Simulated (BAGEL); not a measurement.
**B3LYP/6-31G(d) (density fitting with qzvpp-jkfit, spherical functions) run of C3H4F2 (SMILES F[C@@H]1C[C@H]1F)**

What is the energy change on altering one bond length of C3H4F2 at B3LYP/6-31G* (density fitting with qzvpp-jkfit, spherical functions)? 

Program for the calculation: BAGEL 1.2.2.

2 further runs of the same task are left out: 2 set aside as unsound or not needed. Runs told in other sessions of the task aren't counted.

## Step 1: The molecule

The species is C3H4F2 (9 atoms), meant as a singlet with charge 0. SMILES: `F[C@@H]1C[C@H]1F`. The coordinates come from a GFN2-xTB relaxation.

Bond lengths: F1–C2 1.361 Å, C2–C3 1.499 Å, C2–C4 1.493 Å, C3–C4 1.498 Å, C4–F5 1.360 Å, C2–H6 1.082 Å, C3–H7 1.078 Å, C3–H8 1.078 Å, C4–H9 1.082 Å. Some angles: F1–C2–C3 118.3°, F1–C2–C4 117.6°, C3–C2–C4 60.1°, C2–C3–C4 59.8°, C2–C4–C3 60.1°, C2–C4–F5 117.7°, C3–C4–F5 118.3°, F1–C2–H6 110.9°, C3–C2–H6 121.0°, C4–C2–H6 120.7°.

## Step 2: A single-point energy at B3LYP/6-31G(d) (density fitting with qzvpp-jkfit, spherical functions)

File calc.json:

```json
{ "bagel" : [

{
  "title" : "molecule",
  "basis" : "6-31gs.json",
  "df_basis" : "qzvpp-jkfit",
  "angstrom" : "true",
  "geometry" : [
    { "atom" : "F", "xyz" : [      -0.332250,      -1.328030,      -1.395260 ] },
    { "atom" : "C", "xyz" : [      -0.048330,      -0.119140,      -0.839440 ] },
    { "atom" : "C", "xyz" : [       0.797220,      -0.086530,       0.397780 ] },
    { "atom" : "C", "xyz" : [      -0.671700,       0.198080,       0.479900 ] },
    { "atom" : "F", "xyz" : [      -1.069820,       1.480150,       0.698190 ] },
    { "atom" : "H", "xyz" : [       0.049100,       0.643150,      -1.601750 ] },
    { "atom" : "H", "xyz" : [       1.142820,      -1.024050,       0.803120 ] },
    { "atom" : "H", "xyz" : [       1.482250,       0.739030,       0.507490 ] },
    { "atom" : "H", "xyz" : [      -1.349280,      -0.502660,       0.949970 ] }
  ]
},

{
  "title" : "ks",
  "xc_func" : "b3lyp"
},

{
  "title" : "print",
  "file" : "orbitals.molden",
  "orbitals" : "true"
}

]}
```

The basis set 6-31G* is read from a file made from the Basis Set Exchange's data (not shown).

On the command line:

```bash
BAGEL_NUM_THREADS=1 BAGEL calc.json > calc.out
```

Standard output:

```text
* using 1 threads per process

  ===============================================================
  ===============================================================

  *** Geometry ***

  { "atom" : "F", "xyz" : [     -0.627862,     -2.509613,     -2.636659 ] },
  { "atom" : "C", "xyz" : [     -0.091330,     -0.225142,     -1.586312 ] },
  { "atom" : "C", "xyz" : [      1.506527,     -0.163518,      0.751695 ] },
  { "atom" : "C", "xyz" : [     -1.269329,      0.374317,      0.906880 ] },
  { "atom" : "F", "xyz" : [     -2.021667,      2.797078,      1.319388 ] },
  { "atom" : "H", "xyz" : [      0.092786,      1.215377,     -3.026869 ] },
  { "atom" : "H", "xyz" : [      2.159617,     -1.935174,      1.517677 ] },
  { "atom" : "H", "xyz" : [      2.801047,      1.396564,      0.959017 ] },
  { "atom" : "H", "xyz" : [     -2.549770,     -0.949890,      1.795183 ] },

  Number of auxiliary basis functions:      451

  Since a DF basis is specified, we compute 2- and 3-index integrals:
    o Being stored without compression. Storage requirement is 0.022 GB

  Number of basis functions:       78
  Number of electrons      :       40

    * METHOD: MOLECULE                             0.21

  *** Kohn-Sham DFT ***

    * Removing 17910 points whose weight is below 1.00e-10
    * Grid points: 116244

  === Nuclear Repulsion ===
   177.8711566251

       - DIIS with orbital gradients will be used.

  === KS iteration (b3lyp / 6-31gs.json) ===
      0       -284.09742367          0.14503338           0.35
      1       -241.64945997          0.22145584           0.33
      2       -281.84903749          0.19243740           0.33
      3       -309.76595277          0.09147667           0.32
      4       -315.80789224          0.03653050           0.33
      5       -315.88742883          0.03439743           0.33
      6       -316.32907587          0.00535151           0.33
      7       -316.33620349          0.00359816           0.34
      8       -316.34144020          0.00096157           0.33
      9       -316.34175692          0.00010204           0.34
     10       -316.34176096          0.00001005           0.34
     11       -316.34176099          0.00000684           0.34
     12       -316.34176100          0.00000305           0.33
     13       -316.34176101          0.00000044           0.33
     14       -316.34176101          0.00000013           0.33
     15       -316.34176101          0.00000008           0.33
     16       -316.34176101          0.00000002           0.34
     17       -316.34176101          0.00000001           0.33
    * SCF iteration converged.

    * Permanent dipole moment:
           (   -0.356230,     0.037893,    -0.176992) a.u.

    * METHOD: KS                                   6.68

    * METHOD: PRINT                                0.01

  ===============================================================
```

Run time: 7.2 s. Hardware: 1 thread of Arm Neoverse V1, shared host; peak memory 0.43 GiB.

## Step 3: The distorted shape

File input.json:

```json
{ "bagel": [

{
  "title": "molecule",
  "basis": "6-31gs.json",
  "df_basis": "qzvpp-jkfit",
  "angstrom": true,
  "geometry": [
    { "atom": "F", "xyz": [      -0.272534,      -1.520334,      -1.428002 ] },
    { "atom": "C", "xyz": [       0.011386,      -0.311444,      -0.872182 ] },
    { "atom": "C", "xyz": [       0.856936,      -0.278834,       0.365038 ] },
    { "atom": "C", "xyz": [      -0.611984,       0.005776,       0.447158 ] },
    { "atom": "F", "xyz": [      -1.069820,       1.480150,       0.698190 ] },
    { "atom": "H", "xyz": [       0.108816,       0.450846,      -1.634492 ] },
    { "atom": "H", "xyz": [       1.202536,      -1.216354,       0.770378 ] },
    { "atom": "H", "xyz": [       1.541966,       0.546726,       0.474748 ] },
    { "atom": "H", "xyz": [      -1.289564,      -0.694964,       0.917228 ] }
  ]
},

{ "title": "ks", "xc_func": "b3lyp" },

{ "title": "print", "file": "orbitals.molden", "orbitals": true }

]}
```

The basis set 6-31G* is read from a file made from the Basis Set Exchange's data (not shown).

On the command line:

```bash
BAGEL_NUM_THREADS=1 BAGEL input.json > input.out
```

Standard output:

```text
* using 1 threads per process

  ===============================================================
  ===============================================================

  *** Geometry ***

  { "atom" : "F", "xyz" : [     -0.515015,     -2.873015,     -2.698533 ] },
  { "atom" : "C", "xyz" : [      0.021516,     -0.588544,     -1.648185 ] },
  { "atom" : "C", "xyz" : [      1.619374,     -0.526920,      0.689822 ] },
  { "atom" : "C", "xyz" : [     -1.156482,      0.010915,      0.845006 ] },
  { "atom" : "F", "xyz" : [     -2.021667,      2.797078,      1.319388 ] },
  { "atom" : "H", "xyz" : [      0.205632,      0.851975,     -3.088742 ] },
  { "atom" : "H", "xyz" : [      2.272464,     -2.298576,      1.455803 ] },
  { "atom" : "H", "xyz" : [      2.913893,      1.033162,      0.897144 ] },
  { "atom" : "H", "xyz" : [     -2.436923,     -1.313292,      1.733310 ] },

  Number of auxiliary basis functions:      451

  Since a DF basis is specified, we compute 2- and 3-index integrals:
    o Being stored without compression. Storage requirement is 0.022 GB

  Number of basis functions:       78
  Number of electrons      :       40

    * METHOD: MOLECULE                             0.21

  *** Kohn-Sham DFT ***

    * Removing 17611 points whose weight is below 1.00e-10
    * Grid points: 116543

  === Nuclear Repulsion ===
   172.5816108907

       - DIIS with orbital gradients will be used.

  === KS iteration (b3lyp / 6-31gs.json) ===
      0       -284.89736687          0.14517294           0.36
      1       -238.30338814          0.21125449           0.34
      2       -272.70731274          0.20855623           0.34
      3       -303.83426252          0.11980313           0.33
      4       -313.23816333          0.08517559           0.32
      5       -316.23739783          0.01380407           0.34
      6       -316.24006864          0.01416071           0.34
      7       -316.31867686          0.00389917           0.34
      8       -316.32341769          0.00184943           0.35
      9       -316.32433294          0.00113446           0.34
     10       -316.32487570          0.00039406           0.34
     11       -316.32493366          0.00004393           0.34
     12       -316.32493424          0.00002334           0.34
     13       -316.32493442          0.00000866           0.34
     14       -316.32493445          0.00000314           0.34
     15       -316.32493445          0.00000076           0.35
     16       -316.32493445          0.00000036           0.34
     17       -316.32493445          0.00000025           0.34
     18       -316.32493445          0.00000007           0.34
     19       -316.32493445          0.00000003           0.34
     20       -316.32493445          0.00000001           0.34
    * SCF iteration converged.

    * Permanent dipole moment:
           (   -0.525457,     0.333782,    -0.079358) a.u.

    * METHOD: KS                                   7.83

    * METHOD: PRINT                                0.01

  ===============================================================
```

Run time: 8.4 s. Hardware: 1 thread of Arm Neoverse V1, shared host; peak memory 0.43 GiB.

## Step 4: What came out

Level: B3LYP/6-31G* (density fitting with qzvpp-jkfit, spherical functions).

| quantity | value |
| --- | --- |
| first shape: total energy | -316.34176 Eh |
| first shape: dipole moment | 1.02 D |
| first shape: HOMO energy | -7.53 eV |
| first shape: LUMO energy | 1.73 eV |
| first shape: HOMO–LUMO gap | 9.26 eV |
| distorted shape: total energy | -316.32493 Eh |
| distorted shape: dipole moment | 1.60 D |
| distorted shape: HOMO energy | -7.95 eV |
| distorted shape: LUMO energy | 0.44 eV |
| distorted shape: HOMO–LUMO gap | 8.39 eV |
| energy change with the C4–F5 bond stretched from 1.360 to 1.564 Å | 0.458 eV |

In words: With the C4–F5 bond stretched from 1.360 to 1.564 Å the energy rises by 0.46 eV (10.6 kcal/mol). The first shape isn't relaxed at this level, so the change isn't measured from a minimum.
